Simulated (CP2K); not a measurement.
# C4H8 (1-butene) at PM3

What is the vertical singlet–triplet gap of C4H8 (1-butene) at PM3? 

The calculation is run with CP2K 2026.2.

## (1) The system as given

C4H8: 12 atoms, total charge 0, spin state singlet. SMILES: `C=CCC`. The shape is that of a PBE0-D4/def2-TZVP optimisation. This is one conformer, not always the lowest.

Bond lengths: C1–C2 1.325 Å, C2–C3 1.492 Å, C3–C4 1.525 Å, C1–H5 1.086 Å, C1–H6 1.084 Å, C2–H7 1.090 Å, C3–H8 1.094 Å, C3–H9 1.097 Å, C4–H10 1.093 Å, C4–H11 1.092 Å, C4–H12 1.092 Å. Some angles: C1–C2–C3 125.3°, C2–C3–C4 112.5°, C1–C2–H7 118.9°, C3–C2–H7 115.8°, C2–C1–H5 121.3°, C2–C1–H6 121.7°, C2–C3–H8 109.5°, C2–C3–H9 109.0°, C4–C3–H8 110.2°, C4–C3–H9 108.9°.

## (2) A single-point energy at PM3

Input file mol.inp:

```
&GLOBAL
 PROJECT mol
 RUN_TYPE ENERGY
 PRINT_LEVEL MEDIUM
&END GLOBAL
&FORCE_EVAL
 METHOD QS
 &DFT
  &QS
   METHOD PM3
   EPS_DEFAULT 1.0E-10
   &SE
    &COULOMB
     CUTOFF [angstrom] 50
     RC_RANGE [angstrom] 0
    &END COULOMB
    &EXCHANGE
     CUTOFF [angstrom] 50
     RC_RANGE [angstrom] 0
    &END EXCHANGE
   &END SE
  &END QS
  &POISSON
   PERIODIC NONE
   POISSON_SOLVER ANALYTIC
  &END POISSON
  &SCF
   SCF_GUESS ATOMIC
   EPS_SCF 1.0E-07
   MAX_SCF 40
   &OT
    MINIMIZER DIIS
    PRECONDITIONER FULL_ALL
   &END OT
   &OUTER_SCF
    EPS_SCF 1.0E-07
    MAX_SCF 10
   &END OUTER_SCF
  &END SCF
  &PRINT
   &MOMENTS
    PERIODIC F
    REFERENCE COM
    MAX_MOMENT 1
   &END MOMENTS
   &MO_CUBES
    NLUMO 1
    NHOMO -1
    WRITE_CUBE F
   &END MO_CUBES
   &HIRSHFELD OFF
   &END HIRSHFELD
  &END PRINT
 &END DFT
 &SUBSYS
  &CELL
   ABC 10.8 13.3 10.7
   PERIODIC NONE
  &END CELL
  &COORD
   C      5.353350     8.419200     6.124850
   C      5.783850     7.403900     5.389750
   C      5.010150     6.161700     5.098550
   C      5.714350     4.906000     5.600250
   H      4.363250     8.413400     6.571150
   H      5.969050     9.292500     6.306350
   H      6.786150     7.449300     4.964350
   H      4.013850     6.239400     5.544450
   H      4.863150     6.077300     4.014650
   H      6.709350     4.809600     5.157550
   H      5.836350     4.935200     6.685350
   H      5.147850     4.007500     5.345250
  &END COORD
 &END SUBSYS
&END FORCE_EVAL
```

Command:

```sh
OMP_NUM_THREADS=1 cp2k.psmp mol.inp > mol.out
```

What it wrote:

```text
CP2K| version string:                                       CP2K version 2026.2
[...]
 GLOBAL| Method name                                                        CP2K
[...]
 GLOBAL| Run type                                                         ENERGY
[...]
                             - Atoms:                                         12
[...]
                             - Spherical basis functions:                     24
[...]
 Number of electrons:                                                         24
[...]
     1 OT DIIS     0.15E+00    0.0     0.37538455       -16.6351553756 -1.66E+01
[...]
     6 OT DIIS     0.15E+00    0.0     0.00000007       -21.9442678563 -6.57E-12
  *** SCF run converged in     6 steps ***
  Core-core repulsion energy [eV]:                           1533.51192717094773
  Core Hamiltonian energy [eV]:                              -875.99746976917618
  Two-electron integral energy [eV]:                        -2509.29670698054497
  Electronic energy [eV]:                                   -2130.64582325944866
  Total energy [eV]:                                         -597.13389608850082
  Atomic reference energy [eV]:                               597.22305178593263
  Heat of formation [kcal/mol]:                                 2.05597938800985
[...]
 SE_DIPOLE| Moment [Debye]          0.00004341       0.18063203       0.07433296
 SE_DIPOLE| Derivative [a.u.]       0.00000000       0.00000000       0.00000000
 *** WARNING in qs_scf_post_se.F:140 :: Printing of MO cube files not ***
 *** implemented for Semi-Empirical method.                           ***
 ENERGY| Total FORCE_EVAL ( QS ) energy [hartree]            -21.944267856286466
[...]
```

It took 0.67 s on 1 thread of Arm Neoverse V1, shared host.

## (3) The triplet, same level

Input file mol.inp:

```
&FORCE_EVAL
  METHOD QUICKSTEP
  &DFT
    CHARGE 0
    MULTIPLICITY 3
    UKS T
    &QS
      METHOD PM3
      EPS_DEFAULT 1.0E-10
      &SE
        &COULOMB
          CUTOFF [angstrom] 50
          RC_RANGE [angstrom] 0
        &END COULOMB
        &EXCHANGE
          CUTOFF [angstrom] 50
          RC_RANGE [angstrom] 0
        &END EXCHANGE
      &END SE
    &END QS
    &POISSON
      PERIODIC NONE
      POISSON_SOLVER ANALYTIC
    &END POISSON
    &SCF
      SCF_GUESS ATOMIC
      EPS_SCF 1.0E-07
      MAX_SCF 40
      &OT ON
        MINIMIZER DIIS
        PRECONDITIONER FULL_ALL
      &END OT
      &OUTER_SCF
        EPS_SCF 1.0E-07
        MAX_SCF 10
      &END OUTER_SCF
    &END SCF
    &PRINT
      &MOMENTS
        PERIODIC F
        REFERENCE COM
        MAX_MOMENT 1
      &END MOMENTS
      &MO_CUBES
        NLUMO 1
        NHOMO -1
        WRITE_CUBE F
      &END MO_CUBES
      &HIRSHFELD OFF
      &END HIRSHFELD
    &END PRINT
  &END DFT
  &SUBSYS
    &CELL
      ABC [angstrom] 10.8 13.3 10.7
      PERIODIC NONE
    &END CELL
    &COORD
      C      5.353350     8.419200     6.124850
      C      5.783850     7.403900     5.389750
      C      5.010150     6.161700     5.098550
      C      5.714350     4.906000     5.600250
      H      4.363250     8.413400     6.571150
      H      5.969050     9.292500     6.306350
      H      6.786150     7.449300     4.964350
      H      4.013850     6.239400     5.544450
      H      4.863150     6.077300     4.014650
      H      6.709350     4.809600     5.157550
      H      5.836350     4.935200     6.685350
      H      5.147850     4.007500     5.345250
    &END COORD
  &END SUBSYS
&END FORCE_EVAL

&GLOBAL
  PROJECT_NAME mol
  RUN_TYPE ENERGY
  PRINT_LEVEL MEDIUM
&END GLOBAL
```

Command:

```sh
OMP_NUM_THREADS=1 cp2k.psmp -i mol.inp > mol.out 2>&1
```

What it wrote:

```text
CP2K| version string:                                       CP2K version 2026.2
[...]
 GLOBAL| Method name                                                        CP2K
[...]
 GLOBAL| Run type                                                         ENERGY
[...]
                             - Atoms:                                         12
[...]
                             - Spherical basis functions:                     24
[...]
 Number of electrons:                                                         13
[...]
     1 OT DIIS     0.15E+00    0.0     0.17203855       -16.6274426832 -1.66E+01
[...]
     9 OT DIIS     0.15E+00    0.0     0.00000010       -21.8491506878 -2.90E-11
  *** SCF run converged in     9 steps ***
  Core-core repulsion energy [eV]:                           1533.51192717094773
  Core Hamiltonian energy [eV]:                              -872.28581694148590
  Two-electron integral energy [eV]:                        -2511.54347307024182
  Electronic energy [eV]:                                   -2128.05755347660670
  Total energy [eV]:                                         -594.54562630565897
  Atomic reference energy [eV]:                               597.22305178593263
  Heat of formation [kcal/mol]:                                61.74290324607633
[...]
 SE_DIPOLE| Moment [Debye]          0.04323410       0.24922245       0.05710555
 SE_DIPOLE| Derivative [a.u.]       0.00000000       0.00000000       0.00000000
 *** WARNING in qs_scf_post_se.F:140 :: Printing of MO cube files not ***
 *** implemented for Semi-Empirical method.                           ***
 ENERGY| Total FORCE_EVAL ( QS ) energy [hartree]            -21.849150687807061
[...]
```

It took 1.1 s on 1 thread of Arm Neoverse V1, shared host.

## (4) What came out

Level: PM3.

```
                                        quantity          value
                           singlet: total energy   -21.94427 Eh
                          singlet: dipole moment         0.20 D
                      singlet: heat of formation   2.1 kcal/mol
                           triplet: total energy   -21.84915 Eh
                          triplet: dipole moment         0.26 D
                      triplet: heat of formation  61.7 kcal/mol
vertical energy of the triplet above the singlet       2.588 eV
```

At this shape the triplet lies 2.59 eV (250 kJ/mol) above the singlet. Mulliken charges (singlet) run from -0.16 on C1 to +0.09 on H7.
